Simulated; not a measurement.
Pulling on the C2–S3 bond in COS (SMILES O=C=S) (multiplicity 1 held, fragments rigid). Energies count from the point at 1.562 Å.
Geometry at that point (charge 0, multiplicity 1):
```xyz
3

O      0.00000     0.00000    -1.68049
C      0.00000     0.00000    -0.52503
S      0.00000     0.00000     1.03713
```

R- and RO- levels are restricted; in cc, def2 and unpolarised 6-31G sets they are followed outwards from rest. Unrestricted levels (U-) break spin symmetry where that is lower. Active spaces are followed from a long bond inwards. Levels need not reach the same state.

Cores are frozen in the correlated methods.

Run with an electronic-structure code.

Energies in kcal/mol.

| R (Å) | U-MP2/cc-pV(D+d)Z | U-SCS-MP2/cc-pV(D+d)Z | R-CCSD(T)/cc-pV(D+d)Z | FIC-MRCISD+Q on CASSCF(6,5)/cc-pV(D+d)Z |
|---|---|---|---|---|
| 1.250 | 115.5 | 115.9 | 116.6 | 115.6 |
| 1.406 | 22.8 | 23.0 | 23.6 | 23.1 |
| 1.562 | 0.0 | 0.0 | 0.0 | 0.0 |
| 1.718 | 9.2 | 8.5 | 7.2 | 7.5 |
| 1.875 | 30.6 | 28.8 | 25.5 | 25.9 |
| 2.109 | 67.0 | 62.9 | 54.0 | 53.8 |
| 2.343 | 86.3 | 81.0 | 73.8 | 72.9 |
| 2.734 | [?] | 81.3 | 88.3 | 88.0 |
| 3.124 | 86.1 | 79.4 | 92.7 | 93.7 |
| 3.593 | [?] | 78.9 | 94.5 | 96.6 |
| 4.218 | 86.0 | 79.0 | 95.4 | 97.9 |
| 4.999 | 86.2 | 79.2 | 95.8 | 98.5 |

Question: What belongs in the gaps?

Answer: 
- 3.593, U-MP2/cc-pV(D+d)Z: 85.8
- 2.734, U-MP2/cc-pV(D+d)Z: 87.6

Doubts at one or more of the structures used: a spin-contaminated determinant (U-MP2/cc-pV(D+d)Z, U-SCS-MP2/cc-pV(D+d)Z); a restricted determinant that unrestricted orbitals would lower (R-CCSD(T)/cc-pV(D+d)Z).
